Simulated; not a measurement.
in.yaml

```yaml
crystal:
  periodic: [false, false, false]
  atoms:
    - {symbol: As, position_ang: [0.041840, 0.025199, 1.085835]}
    - {symbol: As, position_ang: [-0.017440, -0.036852, -1.103484]}
    - {symbol: H, position_ang: [-1.298633, 0.732892, 1.239440]}
    - {symbol: H, position_ang: [-0.582044, -1.354598, 1.238867]}
    - {symbol: H, position_ang: [0.067021, 1.487901, -1.166387]}
basis:
  gaussian: {orbitals: cc-pVDZ}
magnetization: {spin_polarized: false, initial_magnetization: 1}
correlation: {method: sc_nevpt2, electrons: valence, active_space: {window: {electrons: 3, orbitals: 3}, places: [1, 2]}}
```

```sh
$ dft run in.yaml --threads 1 --pin off --events-out ev --progress --plain --max-ram 2393MiB
```

Q: One thing in this input was set wrong on purpose, beside settings that are merely unusual. What is the gravest fault, and what does the program do?

A: Two definitions of the active space. How the run ends: refused.
```
Error: invalid value for `correlation.active_space`: name one of window, places and ras
```

The calculation behind this (5 atoms in its input) lasted 0.03 s of wall time on one thread of Arm Neoverse V1. The host was shared, so the time is rough. The program was a development build.
